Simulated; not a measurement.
# BSCl: how energies converge with the basis set

An exercise on one series of results from a longer session: the logs are not shown, and one member is left open.

The runs use an electronic-structure code, Gaussian basis; one geometry, several basis sets.

The runs, in order: PBE0-D4/def2-SVP; ωB97M-V/def2-SVP; PBE0-D4/def2-QZVPP; ωB97M-V/def2-QZVPP; CCSD(T)/cc-pV(D+d)Z; CCSD(T)/cc-pV(T+d)Z; CCSD(T)/cc-pV(Q+d)Z; the functionals' def2-TZVPP values are taken from earlier runs.

## The relaxed structure

The geometry comes from an earlier relaxation with PBE0-D4 in a triple-zeta def2 set; it is a stationary point.

SMILES `S=BCl`, 3 atoms, charge 0, spin multiplicity 1.

Atoms are counted from 1 here; the program's logs count them from 0.

Bond lengths: S1–B2 1.606 Å, B2–Cl3 1.677 Å. Angles: S1–B2–Cl3 180.0°.

The first run:

The input, in.yaml:

```yaml
crystal:
  periodic: [false, false, false]
  atoms:
    - {symbol: S, position_ang: [-1.049205, 1.165341, -0.443974]}
    - {symbol: B, position_ang: [-0.015259, 0.016922, -0.006463]}
    - {symbol: Cl, position_ang: [1.064463, -1.182273, 0.450427]}
basis:
  gaussian: {orbitals: def2-SVP}
hamiltonian: {xc: pbe0, dispersion: d4}
output: {orbitals: {seedname: orbitals}}
```

The run is started by

```console
dft run in.yaml --threads 2 --pin off --events-out ev --progress --plain --max-ram 32768MiB --backend cpu
```

Among the steps run: PBE0-D4 in def2-SVP; ωB97M-V in def2-SVP; PBE0-D4 in def2-QZVPP; ωB97M-V in def2-QZVPP.

One table of the session follows, with a row left open; its other results are not shown here.

```
functional       basis  HOMO (eV)
   PBE0-D4    def2-SVP      -8.17
   PBE0-D4  def2-TZVPP      -8.24
   PBE0-D4  def2-QZVPP          ?
   ωB97M-V    def2-SVP     -10.21
   ωB97M-V  def2-TZVPP     -10.33
   ωB97M-V  def2-QZVPP     -10.36
```

Q: Estimate the row for PBE0-D4, def2-QZVPP from the others.

The run gave: HOMO (eV): -8.27. In the column «HOMO (eV)» it lies between ωB97M-V, def2-SVP (-10.21) and PBE0-D4, def2-TZVPP (-8.24).

Run times: 9 of the runs behind this (inputs of 3 atoms) took 0.77 to 19 s of wall time each (median 5 s), on 2 threads of AMD EPYC 7R13, plus one NVIDIA H100 GPU for one of the runs. Of these: PBE0-D4/def2-SVP single point, 0.77 s on 2 threads; wB97M-V/def2-SVP single point, 2.6 s on 2 threads; CCSD(T)/cc-pV(T+d)Z single point, 5.5 s on 2 threads; CCSD(T)/cc-pV(Q+d)Z single point, 19 s on one NVIDIA H100 GPU, with 2 threads. Each time covers all that its run computed. The hosts and some GPUs were shared, so the times are rough. The program was a development build.
